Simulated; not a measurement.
Molecule: C4H6, charge 0, multiplicity 1. SMILES: [C@H]12[C@H](C1)C2
Coordinates optimised at B3LYP-D3(BJ)/def2-TZVP:
```
C
H 1 1.0762
C 1 1.4850 2 129.32
H 3 1.0762 1 129.32 2 0.00
C 1 1.4947 2 129.86 3 -81.22
H 5 1.0847 1 116.94 2 11.34
H 5 1.0895 6 114.30 1 146.14
C 1 1.4947 2 129.86 3 81.22
H 8 1.0847 1 116.94 2 -11.34
H 8 1.0895 9 114.30 3 146.14
```
Charge 0, spin multiplicity 1.

Computed values are from the program. Cores are frozen in the correlated levels unless marked. UHF or UKS for open shells. Spin-orbit coupling is left out. No relativistic terms. Basis-set limits of correlation are two-point, X^-3; Hartree-Fock from the larger set. [CCSD(T)-MP2]/basis is that difference in the basis named.

Problem. What is the total energy at RI-MP2/CBS(cc-pVTZ,cc-pVQZ)+[CCSD(T)-MP2]/cc-pVTZ?

Solution. -155.7327 Eh.

Problem. What is the T1 diagnostic at CCSD/cc-pVTZ?

Solution. 0.008.

Problem. What is the atomisation energy De at RI-MP2/CBS(cc-pVTZ,cc-pVQZ)+[CCSD(T)-MP2]/cc-pVTZ?

Solution. 4115.7 kJ/mol.

Problem. What is the dipole moment at CCSD(T)/aug-cc-pVDZ?

Solution. 0.69 D.
